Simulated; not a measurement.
Input (PBE-QIDH/def2-TZVPD):

Input:
```yaml
crystal:
  periodic: [false, false, false]
  atoms:
    - {symbol: C, position_ang: [1.22575544, 0.17309225, 0.00894148]}
    - {symbol: C, position_ang: [-0.03107836, 0.64387051, -0.00922939]}
    - {symbol: H, position_ang: [1.47813325, -0.91357007, 0.02636841]}
    - {symbol: H, position_ang: [2.10642756, 0.82312597, 0.00806544]}
    - {symbol: C, position_ang: [-1.09160938, -0.43922734, -0.00400391]}
    - {symbol: H, position_ang: [-0.69725428, -1.48823368, 0.01421419]}
    - {symbol: H, position_ang: [-1.76093960, -0.33173915, 0.86187210]}
    - {symbol: H, position_ang: [-1.74477312, -0.35599558, -0.88476921]}
basis:
  gaussian:
    orbitals: def2-TZVPD
hamiltonian:
  xc: {name: PBE-QIDH}
total_charge: -1
magnetization: {spin_polarized: false}
correlation: {electrons: outside_noble_gas}
```

End of the output:

```
WARN dft: RAYON_NUM_THREADS=4 ignored (pool sized by the plan → 4); use --threads N
Functional definition: PBE-QIDH
integrals: 0.16 GiB planned
1079 factors; integrals over basis functions are off by at most 1.0e-3 eV
mean field: 0.66 GiB planned
mean field evaluation 1: about -3179.9225 eV, gradient 2.2e1 eV
mean field evaluation 2: about -3179.9237 eV, gradient 2.2e1 eV
mean field evaluation 4: about -3181.3997 eV, gradient 3.2e0 eV
mean field evaluation 8: about -3181.4362 eV, gradient 8.9e-2 eV
mean field evaluation 16: about -3181.4363 eV, gradient 1.2e-5 eV
mean field -3181.43629698 eV, -116.9156274589 hartree, gradient 3.7e-6 eV, S^2 0.000000; 0 other end points of the search recorded, 0 dependent functions left out
3 core orbitals not correlated
reference -3181.43631038 eV, -116.9156279516 hartree; 9, 9 occupied and 144, 144 virtual orbitals, 1079 factors
second order -15.78735824 eV of doubles, -0.00000000 eV of singles
Total energy: -3186.69876313 eV, -117.1090195230 hartree
```
